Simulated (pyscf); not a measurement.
# Four-centre exchange: `[OH][GaH2]` + `[OH][SiH3]` -> `[OH][SiH2][GaH][OH]` + `[H][H]`

Gas phase, singlet surface, charge 0. Bonds broken: Ga2–H4, Si7–H9. Bonds formed: Ga2–Si7, H4–H9. Single points on ωB97X-D3(BJ)/def2-SVP structures (PySCF, gas phase).

Transition state (Å):

```xyz
11

O      0.1118    -1.5214    -0.5026
Ga     0.8541    -0.3302     0.5942
H      0.6671    -2.2494    -0.7996
H      1.5324     1.0020    -0.7182
H      2.0840    -0.3826     1.5207
O     -0.6110     0.6999     1.1416
Si    -0.2786     2.5829     1.1334
H     -1.4891     0.3930     0.8796
H      1.2584     1.6253    -0.2465
H     -1.5645     2.9120     0.3900
H     -0.7814     2.8511     2.5390
```

One imaginary mode, 316i cm⁻¹; descent along it reached the two sides named, in the forms told below.

| bond | change | reactant side (Å) | saddle | product side |
|---|---|---|---|---|
| Ga2–H4 | breaks | 1.581 | 1.989 | 4.0 |
| Si7–H9 | breaks | 1.504 | 2.277 | 5.6 |
| Ga2–Si7 | forms | 3.5 | 3.2 | 2.376 |
| H4–H9 | forms | 3.3 | 0.828 | 0.763 |

Electronic energies relative to the separated reactants (eV):

| level | barrier | reaction energy | reverse barrier |
|---|---|---|---|
| ωB97X-D3(BJ)/def2-TZVP | 1.73 | -0.04 | 1.76 |
| PBE/def2-TZVP | 1.60 | +0.01 | 1.59 |
| r²SCAN/def2-TZVP | 1.68 | +0.07 | 1.61 |
| B3LYP-D3(BJ)/def2-TZVP | 1.72 | +0.09 | 1.63 |
| PBE0-D3(BJ)/def2-TZVP | 1.64 | +0.04 | 1.60 |
| M06-2X/def2-TZVP | 1.56 | +0.11 | 1.45 |
| ωB97M-D3(BJ)/def2-TZVP | 1.79 | +0.17 | 1.62 |
| HF/def2-TZVP | 2.43 | +0.43 | 2.00 |

With ωB97M-D3(BJ)/def2-TZVP energies and thermal terms (ideal gas, 1 atm, RRHO with modes under 100 cm⁻¹ raised to 100, one conformer, R ln 2 for chiral ones without a mode under 150 cm⁻¹), in eV:

```json
[
 {"T (K)": "298", "ΔH‡": "1.76", "ΔG‡": "2.24", "ΔH": "+0.13", "ΔG": "+0.25"},
 {"T (K)": "600", "ΔH‡": "1.80", "ΔG‡": "2.72", "ΔH": "+0.19", "ΔG": "+0.34"},
 {"T (K)": "900", "ΔH‡": "1.84", "ΔG‡": "3.18", "ΔH": "+0.23", "ΔG": "+0.40"},
 {"T (K)": "1200", "ΔH‡": "1.87", "ΔG‡": "3.62", "ΔH": "+0.26", "ΔG": "+0.45"}
]
```

On the reactant side the descent ends in an adduct with a Ga–O contact (not fully relaxed), 0.67 eV under the separated species and 2.40 eV under the saddle at ωB97X-D3(BJ)/def2-TZVP. The same reactants have a lower exit, to H₃Si–O–GaH₂ + H₂O (highest point after the separated reactants: the separated products, at -0.14 eV at ωB97M-D3(BJ)/def2-TZVP, against +1.79 eV here). HO–SiH₂–GaH–OH lies 0.78 eV over its isomer HO–GaH–O–SiH₃ (electronic energy, ωB97M-D3(BJ)/def2-TZVP). This is the saddle that the search found; another between the same sides may lie lower. Elements up to Kr have no core potential and no relativistic terms here.
